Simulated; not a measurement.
Born–Oppenheimer molecular dynamics of C2HNO2 (6 atoms, charge 0, multiplicity 1). It starts at the highest image of a converged band, a first-order saddle point between two minima.

All numbers below come from RKS PBE0-D4/def2-SVP.

```yaml
ensemble: NVE (velocity Verlet)
time_step: 0.5 fs
steps_asked: 200
starting_velocities_drawn_for: 300 K
seed: 6259
```

First frame:

```xyz
6
Properties=species:S:1:pos:R:3
N 1.290 -1.959 0.670
C 0.754 -0.925 0.775
O 0.174 0.191 0.868
C -0.760 0.939 -0.792
O -0.262 1.040 -1.798
H -1.155 0.650 0.231
```

Task: What does the run give?

Result: All steps were run.

```json
{
 "steps done": "200",
 "time covered": "100 fs",
 "mean temperature over the second half": "2333 K",
 "spread of the potential energy over the second half": "64.9 meV per atom",
 "mean potential energy of the second half above the start": "-175.2 meV per atom"
}
```

The conserved energy stayed within 0.43 meV per atom of its start (net change -0.11 meV per atom), so the integration is sound. The system heated up, since it started high on the potential surface and ran downhill. A run of 0.1 ps of so small a system gives no equilibrium averages. The orbitals stay closed-shell, which can raise the energy where a bond breaks towards radicals; this wasn't checked here.

Task: What happens to the structure?

Result: The step under study would form O3–H6 and break C4–H6. These pairs go: O3–H6 1.54 → 2.34 Å, C4–H6 1.13 → 1.11 Å. In the last frame they stand as before the step (other bonds may differ from the relaxed reactants and products). Also joined: O3–C4 2.05 → 1.62 Å. It ends as one piece, C2HNO2. Pairs count as bonded within 1.25 times the sum of covalent radii (0.12 Å more for H–H). Another seed would give other details.

Task: How do temperature and energy run in time?

Result: 
```json
{"time (fs)": "0.0", "T (K)": "300", "potential energy less start (eV)": "0.000", "conserved less start (meV/atom)": "0.00"}
{"time (fs)": "3.0", "T (K)": "168", "potential energy less start (eV)": "0.069", "conserved less start (meV/atom)": "0.16"}
{"time (fs)": "6.0", "T (K)": "318", "potential energy less start (eV)": "-0.009", "conserved less start (meV/atom)": "0.04"}
{"time (fs)": "9.0", "T (K)": "552", "potential energy less start (eV)": "-0.129", "conserved less start (meV/atom)": "0.19"}
{"time (fs)": "12.0", "T (K)": "1224", "potential energy less start (eV)": "-0.478", "conserved less start (meV/atom)": "0.00"}
{"time (fs)": "15.0", "T (K)": "1805", "potential energy less start (eV)": "-0.779", "conserved less start (meV/atom)": "-0.07"}
{"time (fs)": "18.0", "T (K)": "1958", "potential energy less start (eV)": "-0.858", "conserved less start (meV/atom)": "-0.10"}
{"time (fs)": "21.0", "T (K)": "1626", "potential energy less start (eV)": "-0.685", "conserved less start (meV/atom)": "0.10"}
{"time (fs)": "24.0", "T (K)": "1899", "potential energy less start (eV)": "-0.825", "conserved less start (meV/atom)": "0.22"}
{"time (fs)": "27.0", "T (K)": "3281", "potential energy less start (eV)": "-1.543", "conserved less start (meV/atom)": "-0.23"}
{"time (fs)": "30.0", "T (K)": "3560", "potential energy less start (eV)": "-1.688", "conserved less start (meV/atom)": "-0.37"}
{"time (fs)": "33.0", "T (K)": "2207", "potential energy less start (eV)": "-0.985", "conserved less start (meV/atom)": "0.12"}
{"time (fs)": "36.0", "T (K)": "1760", "potential energy less start (eV)": "-0.755", "conserved less start (meV/atom)": "0.05"}
{"time (fs)": "39.0", "T (K)": "2149", "potential energy less start (eV)": "-0.957", "conserved less start (meV/atom)": "-0.13"}
{"time (fs)": "42.0", "T (K)": "2275", "potential energy less start (eV)": "-1.021", "conserved less start (meV/atom)": "-0.04"}
{"time (fs)": "45.0", "T (K)": "2405", "potential energy less start (eV)": "-1.089", "conserved less start (meV/atom)": "-0.14"}
{"time (fs)": "48.0", "T (K)": "2076", "potential energy less start (eV)": "-0.918", "conserved less start (meV/atom)": "-0.02"}
{"time (fs)": "51.0", "T (K)": "1744", "potential energy less start (eV)": "-0.746", "conserved less start (meV/atom)": "0.03"}
{"time (fs)": "54.0", "T (K)": "1700", "potential energy less start (eV)": "-0.724", "conserved less start (meV/atom)": "0.03"}
{"time (fs)": "57.0", "T (K)": "1810", "potential energy less start (eV)": "-0.781", "conserved less start (meV/atom)": "-0.01"}
{"time (fs)": "60.0", "T (K)": "2019", "potential energy less start (eV)": "-0.888", "conserved less start (meV/atom)": "0.12"}
{"time (fs)": "63.0", "T (K)": "2967", "potential energy less start (eV)": "-1.379", "conserved less start (meV/atom)": "0.01"}
{"time (fs)": "66.0", "T (K)": "4121", "potential energy less start (eV)": "-1.977", "conserved less start (meV/atom)": "-0.30"}
{"time (fs)": "69.0", "T (K)": "3835", "potential energy less start (eV)": "-1.829", "conserved less start (meV/atom)": "-0.23"}
{"time (fs)": "72.0", "T (K)": "2534", "potential energy less start (eV)": "-1.154", "conserved less start (meV/atom)": "0.22"}
{"time (fs)": "75.0", "T (K)": "2225", "potential energy less start (eV)": "-0.995", "conserved less start (meV/atom)": "-0.02"}
{"time (fs)": "78.0", "T (K)": "2131", "potential energy less start (eV)": "-0.947", "conserved less start (meV/atom)": "-0.08"}
{"time (fs)": "81.0", "T (K)": "1691", "potential energy less start (eV)": "-0.719", "conserved less start (meV/atom)": "0.02"}
{"time (fs)": "84.0", "T (K)": "1518", "potential energy less start (eV)": "-0.629", "conserved less start (meV/atom)": "0.10"}
{"time (fs)": "87.0", "T (K)": "1930", "potential energy less start (eV)": "-0.842", "conserved less start (meV/atom)": "0.05"}
{"time (fs)": "90.0", "T (K)": "2764", "potential energy less start (eV)": "-1.275", "conserved less start (meV/atom)": "-0.09"}
{"time (fs)": "93.0", "T (K)": "2995", "potential energy less start (eV)": "-1.395", "conserved less start (meV/atom)": "-0.29"}
{"time (fs)": "96.0", "T (K)": "1943", "potential energy less start (eV)": "-0.848", "conserved less start (meV/atom)": "0.17"}
{"time (fs)": "99.0", "T (K)": "1623", "potential energy less start (eV)": "-0.685", "conserved less start (meV/atom)": "-0.07"}
```

The run took 4.3 min on 1 CPU thread of a shared host.
